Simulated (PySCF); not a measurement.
A species of formula C5H8S has this rotational fingerprint, computed with PySCF, PBE0-D3(BJ)/def2-SVP geometry optimisation, gas phase:

```
Rotational constants : A = 6120, B = 1963, C = 1920 MHz
Dipole components    : |μa| = 0.00 D, |μb| = 0.05 D, |μc| = 0.80 D
Inertial defect      : -76.74 u·Å²
κ                    : -0.98
```

Question: Which candidate fits, each taken in the one conformer that was computed?
A. `[S:1]=[C:2]1[CH2:3][CH2:4][CH2:5][CH2:6]1` with S1–C2–C3–C4 167°, C2–C3–C4–C5 32°, C3–C4–C5–C6 -39°, C4–C5–C6–C2 32°
B. `[CH:1]1=[CH:2][S:3][CH2:4][CH2:5][CH2:6]1` with C1–C2–S3–C4 10°, C2–S3–C4–C5 -42°, S3–C4–C5–C6 65°, C4–C5–C6–C1 -50°
C. `[CH3:1][S:2][C@:3]12[CH2:4][C@H:5]1[CH2:6]2` with C1–S2–C3–C4 -100°
D. `[CH2:1]=[CH:2]/[CH:3]=[CH:4]\[S:5][CH3:6]` with C1–C2–C3–C4 180°, C3–C4–S5–C6 180°

Answer: C. It is CS[C@]12C[C@H]1C2, a near-prolate asymmetric top, point group Cs. The candidates at the same level (rigid rotor, commonest isotopes):

```json
{"SMILES": "CS[C@]12C[C@H]1C2", "A (MHz)": "6120", "B (MHz)": "1963", "C (MHz)": "1920", "μa (D)": "0.00", "μb (D)": "0.05", "μc (D)": "0.80", "Δ (u·Å²)": "-76.74", "point group": "Cs", "rotor": "near-prolate asymmetric top"}
{"SMILES": "C1=CSCCC1", "A (MHz)": "4455", "B (MHz)": "3109", "C (MHz)": "1961", "μa (D)": "1.48", "μb (D)": "0.67", "μc (D)": "0.28", "Δ (u·Å²)": "-18.28", "point group": "C1", "rotor": "asymmetric top"}
{"SMILES": "C=C/C=C\\SC", "A (MHz)": "11392", "B (MHz)": "1234", "C (MHz)": "1121", "μa (D)": "1.47", "μb (D)": "1.06", "μc (D)": "0.00", "Δ (u·Å²)": "-3.28", "point group": "Cs", "rotor": "near-prolate asymmetric top"}
{"SMILES": "S=C1CCCC1", "A (MHz)": "6764", "B (MHz)": "1973", "C (MHz)": "1612", "μa (D)": "2.94", "μb (D)": "0.00", "μc (D)": "0.00", "Δ (u·Å²)": "-17.45", "point group": "C2", "rotor": "asymmetric top"}
```

`S=C1CCCC1` has C 16 % too low; `C1=CSCCC1` has B 58 % too high; `C=C/C=C\SC` has A 86 % too high. No structure here is proved a minimum.

Run times: 4 timed runs behind this (PBE0-D3(BJ)/def2-SVP geometry optimisation; inputs of 14 atoms) took 26 to 57 s of wall time each, on one thread of Arm Neoverse N1 (where recorded). Some hosts were shared with other jobs.
